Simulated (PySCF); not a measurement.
# [BPH5]− (SMILES [BH3-]P): levels of theory compared

Wanted: a comparison of 6 runs (MP2/STO-3G, BCCD(T)/STO-3G, CCSDT(Q)/STO-3G, CCSDT/STO-3G, CISD/STO-3G, FCI/STO-3G) of [BPH5]−. 

Program for the calculation: PySCF 2.14.0.

3 further runs of the same task are left out: 3 set aside as unsound or not needed.

### 1 The system as given

[BPH5]− has 7 atoms, charge -1, and is taken as a singlet. As SMILES, `[BH3-]P`. The shape is that of a GFN2-xTB optimisation.

Bond lengths: B1–P2 1.992 Å, B1–H3 1.212 Å, B1–H4 1.212 Å, B1–H5 1.210 Å, P2–H6 1.385 Å, P2–H7 1.385 Å. Angles: B1–P2–H6 99.5°, B1–P2–H7 99.7°, P2–B1–H3 106.1°, P2–B1–H4 106.1°, P2–B1–H5 108.9°, H6–P2–H7 90.6°, H3–B1–H4 110.9°, H3–B1–H5 112.3°, H4–B1–H5 112.2°.

### 2 A single-point energy at MP2/STO-3G (run 1)

The input, input.py:

```python
from pyscf import gto, mp

molecule = gto.M(
    atom=[
    ('B', (-0.506120, -0.519900, -0.363840)),
    ('P', (0.697480, 0.300190, 0.995330)),
    ('H', (-1.584360, -0.644230, 0.174420)),
    ('H', (-0.027360, -1.601150, -0.627340)),
    ('H', (-0.557520, 0.205550, -1.330350)),
    ('H', (0.219110, 1.599520, 0.971100)),
    ('H', (1.758760, 0.660030, 0.180690)),
],
    spin=0,
    charge=-1,
    max_memory=1860,
    basis='sto-3g',
    verbose=3,
)

hf = molecule.RHF()
hf.conv_tol = 1e-10
hf.kernel()
if not hf.converged:
    hf = hf.newton().run(hf.mo_coeff, hf.mo_occ)

pt = mp.MP2(hf, frozen=6).run()
etot = pt.e_tot
print('E(%s) = %.9f' % ('MP2', etot))
```

Started as:

```bash
$ OMP_NUM_THREADS=1 python input.py
```

Standard output:

```text
converged SCF energy = -364.073224403257
E(RMP2) = -364.149989688397  E_corr = -0.076765285140183
E(SCS-RMP2) = -364.162382302457  E_corr = -0.0891578992000012
E(MP2) = -364.149989688
```

It took 0.87 s on 1 thread of Arm Neoverse V1, shared host; peak memory 0.12 GiB.

### 3 The energy at BCCD(T)/STO-3G (run 2)

The input, run.py:

```python
from pyscf import gto, cc
from pyscf.cc.bccd import bccd_kernel_

system = gto.M(
    atom=[
    ('B', (-0.506120, -0.519900, -0.363840)),
    ('P', (0.697480, 0.300190, 0.995330)),
    ('H', (-1.584360, -0.644230, 0.174420)),
    ('H', (-0.027360, -1.601150, -0.627340)),
    ('H', (-0.557520, 0.205550, -1.330350)),
    ('H', (0.219110, 1.599520, 0.971100)),
    ('H', (1.758760, 0.660030, 0.180690)),
],
    basis='sto-3g',
    verbose=3,
    charge=-1,
    spin=0,
    max_memory=1860,
)

mf = system.RHF()
mf.conv_tol = 1e-10
mf.kernel()
if not mf.converged:
    mf = mf.newton().run(mf.mo_coeff, mf.mo_occ)

mycc = cc.CCSD(mf, frozen=6).run()
mycc = bccd_kernel_(mycc, diis=True)
e_t = mycc.ccsd_t()
e_tot = mycc.e_tot + e_t
print('Final energy', e_tot)
```

Started as:

```bash
$ OMP_NUM_THREADS=1 python run.py
```

Standard output:

```text
converged SCF energy = -364.073224403257
E(CCSD) = -364.1823439990721  E_corr = -0.1091195958151149
BCCD loop starts.

******** <class 'pyscf.cc.ccsd.CCSD'> ********
CC2 = 0
CCSD nocc = 7, nmo = 13
frozen orbitals 6
max_cycle = 50
direct = 0
conv_tol = 1e-07
conv_tol_normt = 1e-05
diis_space = 6
diis_start_cycle = 0
diis_start_energy_diff = 1e+09
Init E_corr(CCSD) = -0.108963300867641
cycle = 1  E_corr(CCSD) = -0.110281760123077  dE = -0.00131845926  norm(t1,t2) = 0.0192106
cycle = 2  E_corr(CCSD) = -0.110097076773056  dE = 0.00018468335  norm(t1,t2) = 0.00366053
cycle = 3  E_corr(CCSD) = -0.109952146411722  dE = 0.000144930361  norm(t1,t2) = 0.00129021
cycle = 4  E_corr(CCSD) = -0.109910662481358  dE = 4.14839304e-05  norm(t1,t2) = 0.000273719
cycle = 5  E_corr(CCSD) = -0.109907228321518  dE = 3.43415984e-06  norm(t1,t2) = 5.35214e-05
cycle = 6  E_corr(CCSD) = -0.109907104755431  dE = 1.23566087e-07  norm(t1,t2) = 1.4655e-05
cycle = 7  E_corr(CCSD) = -0.109907068556416  dE = 3.61990149e-08  norm(t1,t2) = 3.17522e-06
CCSD converged
E(CCSD) = -364.1822568621322  E_corr = -0.1099070685564159
BCC iter:    0  E:    -364.182256862132  dE:    8.714e-05  |t1|:    2.486e-03

******** <class 'pyscf.cc.ccsd.CCSD'> ********
CC2 = 0
CCSD nocc = 7, nmo = 13
frozen orbitals 6
max_cycle = 50
direct = 0
conv_tol = 1e-07
conv_tol_normt = 1e-05
diis_space = 6
diis_start_cycle = 0
diis_start_energy_diff = 1e+09
Init E_corr(CCSD) = -0.109830742982641
cycle = 1  E_corr(CCSD) = -0.109722534045197  dE = 0.000108208937  norm(t1,t2) = 0.00230224
cycle = 2  E_corr(CCSD) = -0.109745716425602  dE = -2.31823804e-05  norm(t1,t2) = 0.000305478
cycle = 3  E_corr(CCSD) = -0.109758439793195  dE = -1.27233676e-05  norm(t1,t2) = 6.75494e-05
cycle = 4  E_corr(CCSD) = -0.109761956728864  dE = -3.51693567e-06  norm(t1,t2) = 1.176e-05
cycle = 5  E_corr(CCSD) = -0.109762456491675  dE = -4.9976281e-07  norm(t1,t2) = 2.55563e-06
cycle = 6  E_corr(CCSD) = -0.109762505567381  dE = -4.90757065e-08  norm(t1,t2) = 6.85387e-07
CCSD converged
E(CCSD) = -364.18227022506  E_corr = -0.1097625055673812
BCC iter:    1  E:    -364.182270225060  dE:   -1.336e-05  |t1|:    1.657e-04

******** <class 'pyscf.cc.ccsd.CCSD'> ********
CC2 = 0
CCSD nocc = 7, nmo = 13
frozen orbitals 6
max_cycle = 50
direct = 0
conv_tol = 1e-07
conv_tol_normt = 1e-05
diis_space = 6
diis_start_cycle = 0
diis_start_energy_diff = 1e+09
Init E_corr(CCSD) = -0.109766146350049
cycle = 1  E_corr(CCSD) = -0.109772813794741  dE = -6.66744469e-06  norm(t1,t2) = 0.000146419
cycle = 2  E_corr(CCSD) = -0.109771309125413  dE = 1.50466933e-06  norm(t1,t2) = 1.85884e-05
cycle = 3  E_corr(CCSD) = -0.109770575125851  dE = 7.33999563e-07  norm(t1,t2) = 3.86234e-06
cycle = 4  E_corr(CCSD) = -0.109770383484  dE = 1.9164185e-07  norm(t1,t2) = 6.79952e-07
cycle = 5  E_corr(CCSD) = -0.109770359276455  dE = 2.42075455e-08  norm(t1,t2) = 1.64373e-07
CCSD converged
E(CCSD) = -364.1822693703782  E_corr = -0.1097703592764549
BCC iter:    2  E:    -364.182269370378  dE:    8.547e-07  |t1|:    3.681e-06
CCSD(T) correction = -0.000581770576867673
Final energy -364.18285114095494
```

Run time: 1.1 s. Hardware: 1 thread of Arm Neoverse V1, shared host; peak memory 0.12 GiB.

Runs 3 to 4 aren't shown in full; the table further down has their settings and results.

### 4 The energy at CISD/STO-3G (run 5)

The input, start.xyz:

```xyz
7
BH5P
B     -0.506120    -0.519900    -0.363840
P      0.697480     0.300190     0.995330
H     -1.584360    -0.644230     0.174420
H     -0.027360    -1.601150    -0.627340
H     -0.557520     0.205550    -1.330350
H      0.219110     1.599520     0.971100
H      1.758760     0.660030     0.180690
```

The input, run.py:

```python
# [BH3-]P
from pyscf import gto, ci

mol = gto.M(
    atom='start.xyz',
    max_memory=1860,
    basis='sto-3g',
    spin=0,
    charge=-1,
    verbose=3,
)

myscf = mol.RHF()
myscf.conv_tol = 1e-10
myscf.kernel()
if not myscf.converged:
    myscf = myscf.newton().run(myscf.mo_coeff, myscf.mo_occ)

cisd = ci.CISD(myscf, frozen=6)
cisd.kernel()
etot = cisd.e_tot
print(f'total energy: {etot:.8f} hartree')
```

Started as:

```bash
$ OMP_NUM_THREADS=1 python run.py
```

Standard output:

```text
converged SCF energy = -364.073224403257
E(RCISD) = -364.1766159973716  E_corr = -0.103391594114647
total energy: -364.17661600 hartree
```

Wall time 0.87 s (1 thread of Arm Neoverse V1, shared host); peak memory 0.12 GiB.

### 5 The energy at FCI/STO-3G (run 6)

The input, geometry.xyz:

```xyz
7

B     -0.506120    -0.519900    -0.363840
P      0.697480     0.300190     0.995330
H     -1.584360    -0.644230     0.174420
H     -0.027360    -1.601150    -0.627340
H     -0.557520     0.205550    -1.330350
H      0.219110     1.599520     0.971100
H      1.758760     0.660030     0.180690
```

The input, calc.py:

```python
from pyscf import gto, scf, mcscf
from pyscf import fci

mol = gto.M(
    atom='geometry.xyz',
    verbose=3,
    max_memory=1860,
    charge=-1,
    basis='sto-3g',
)

hf = scf.RHF(mol)
hf.conv_tol = 1e-10
hf.kernel()
if not hf.converged:
    hf = hf.newton().run(hf.mo_coeff, hf.mo_occ)

cas = mcscf.CASCI(hf, hf.mo_coeff.shape[-1] - 6, (mol.nelec[0] - 6, mol.nelec[1] - 6))  # full CI above the frozen core
cas.fcisolver = fci.direct_spin0.FCI(mol)  # even spin states alone
cas.kernel()
print('<S^2> = %.4f' % cas.fcisolver.spin_square(cas.ci, cas.ncas, cas.nelecas)[0])
e_final = cas.e_tot
print('E = %.10f Eh' % e_final)
```

Started as:

```bash
$ OMP_NUM_THREADS=1 python calc.py
```

Standard output:

```text
converged SCF energy = -364.073224403257
CASCI E = -364.183015780851  E(CI) = -29.8135269837392  S^2 = 0.0000000
<S^2> = 0.0000
E = -364.1830157809 Eh
```

Wall time 36 s (1 thread of Arm Neoverse V1, shared host); peak memory 0.71 GiB.

### 6 Overview of the runs

```csv
run,level,energy (Eh),HOMO energy (eV),LUMO energy (eV),HOMO–LUMO gap (eV),wall time
1,MP2/STO-3G,-364.149990,0.12,20.02,19.90,0.87 s
2,BCCD(T)/STO-3G,-364.182851,–,–,–,1.1 s
3,CCSDT(Q)/STO-3G,-364.183024,0.12,20.02,19.90,1.8 s
4,CCSDT/STO-3G,-364.183038,0.12,20.02,19.90,1.1 s
5,CISD/STO-3G,-364.176616,0.12,20.02,19.90,0.87 s
6,FCI/STO-3G,-364.183016,0.12,20.02,19.90,36 s
```

### 7 Outcome

| quantity | value |
| --- | --- |
| run 6: total energy | -364.18302 Eh |
| run 6: HOMO energy (Hartree–Fock orbitals) | 0.12 eV |
| run 6: LUMO energy (Hartree–Fock orbitals) | 20.02 eV |
| run 6: HOMO–LUMO gap (to an unbound level, set by the basis) | 19.90 eV |
| run 6: correlation energy (6 core orbitals frozen) | -109.8 mEh |

What this shows: Against full CI in this basis: MP2 +33.0 mEh; BCCD(T) +0.2 mEh; CCSDT(Q) -0.0 mEh; CCSDT -0.0 mEh; CISD +6.4 mEh. In runs 1, 3, 4, 5, 6 the HOMO lies above zero, so the outermost electron may be held by the basis alone. In runs 1, 2, 3, 4, 5, 6 the basis is minimal, so the values are rough. All runs together took 42 s, the longest 36 s.
